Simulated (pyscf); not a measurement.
Four-centre exchange: H₂B–Cl + HF → H₂B–Cl + HF

Gas phase, singlet surface, charge 0. Bonds broken: B1–H3, F5–H6. Bonds formed: B1–H6, H3–F5. PySCF, gas phase, ωB97X-D3(BJ)/def2-SVP geometries. MP2 and CC: frozen core, UHF for open shells. ΔMP2 is the change of the MP2 total energy from the triple- to the quadruple-zeta basis.

Transition state (Å):

```xyz
6

B     -0.0780     0.7230     0.0223
Cl     1.3247     1.6395    -0.4147
H      0.1514    -0.6451    -0.5449
H     -1.0527     1.2982     0.4269
F      0.0663    -1.9051    -0.2077
H     -0.1893    -0.7407     0.3315
```

One imaginary mode, 2676i cm⁻¹; descent along it reached the two sides named.

```tsv
bond	change	reactant side (Å)	saddle	product side
B1–H3	breaks	1.206	1.499	2.9
F5–H6	breaks	0.932	1.308	2.7
B1–H6	forms	2.387	1.500	1.205
H3–F5	forms	2.9	1.307	0.927
```

Electronic energies relative to the separated reactants (kcal/mol):

```
level                             barrier  reaction energy  reverse barrier
--------------------------------  -------  ---------------  ---------------
ωB97X-D3(BJ)/def2-TZVP               71.7              0.0             71.7
PBE/def2-TZVP                        58.8              0.0             58.8
r²SCAN/def2-TZVP                     65.3              0.0             65.3
B3LYP-D3(BJ)/def2-TZVP               68.8              0.0             68.8
PBE0-D3(BJ)/def2-TZVP                67.2              0.0             67.2
M06-2X/def2-TZVP                     75.4              0.0             75.4
ωB97M-D3(BJ)/def2-TZVP               71.5              0.0             71.5
HF/def2-TZVP                         97.3              0.0             97.3
MP2/def2-QZVPP                       74.0              0.0             74.0
CCSD/def2-TZVPP                      80.1              0.0             80.1
CCSD(T)/def2-TZVPP                   76.1              0.0             76.1
CCSD(T)/def2-TZVPP + ΔMP2(QZVPP)     75.4              0.0             75.4
```

With CCSD(T)/def2-TZVPP + ΔMP2(QZVPP) energies and thermal terms (ideal gas, 1 atm, RRHO with modes under 100 cm⁻¹ raised to 100, one conformer, R ln 2 for rigid chiral ones), in kcal/mol:

```tsv
T (K)	ΔH‡	ΔG‡	ΔH	ΔG
298	72.6	80.7	0.0	0.0
600	72.8	88.9	0.0	0.0
900	73.2	97.0	0.0	0.0
1200	73.8	104.8	0.0	0.0
```

The same reactants have a lower exit, to F–BH–Cl + H₂ (barrier +14.4 kcal/mol at ωB97M-D3(BJ), against +71.5 kcal/mol here). One saddle was located; it need not be the lowest between these sides. The CCSD(T) − MP2 part came from the unnamed code, without density fitting, on the same reference.
